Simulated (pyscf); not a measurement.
•O–P(OH)–OH (SMILES [O]P(O)O) + H₂ (SMILES [H][H]) → HO–P(OH)–OH (SMILES OP(O)O) + H• (SMILES [H]), a hydrogen abstraction (doublet surface; H–H broken, H–O formed). The SMILES gives only the connectivity: the radical is the phosphonyl radical O=P•(OH)₂, with a P=O double bond and the unpaired electron mainly on P. Structures and frequencies: ωB97X-D3(BJ)/def2-SVP in PySCF. Energies in kcal/mol from the separated reactants.

Small-basis levels: PySCF, no dispersion term, spherical d functions. AM1 to PM7: differences of heats of formation from MOPAC. Open shells are spin-unrestricted. 

| level | barrier | reaction energy |
|---|---|---|
| HF/6-31G* | 33.6 | +8.6 |
| SVWN5/6-31G* | [?] | +20.3 |
| B3LYP/3-21G | 1.0 | +4.7 |
| M06-2X/6-31G* | [?] | +15.6 |
| B3LYP/6-311+G** | 23.0 | +19.3 |
| PBE/def2-SVP | 15.4 | +16.6 |
| PM6 | 32.3 | +48.5 |
| ωB97M-D3(BJ)/def2-TZVP | [?] | +18.0 |

Problem. Complete the blanks.

Solution. 
- SVWN5/6-31G*, barrier: 12.1
- M06-2X/6-31G*, barrier: 25.0
- ωB97M-D3(BJ)/def2-TZVP, barrier: 27.7

Against the last row the barrier runs from -26.7 (B3LYP/3-21G) to +6.0 kcal/mol (HF/6-31G*). At SVWN5/6-31G*, B3LYP/3-21G, PBE/def2-SVP, PM6 this geometry lies under one side, so the entry may be no barrier of that level: it is a single point on another level's saddle. ωB97M-D3(BJ)/def2-TZVP has limits of its own. One saddle was located; it need not be the lowest between these sides. The angle at the transferred H is 171°.
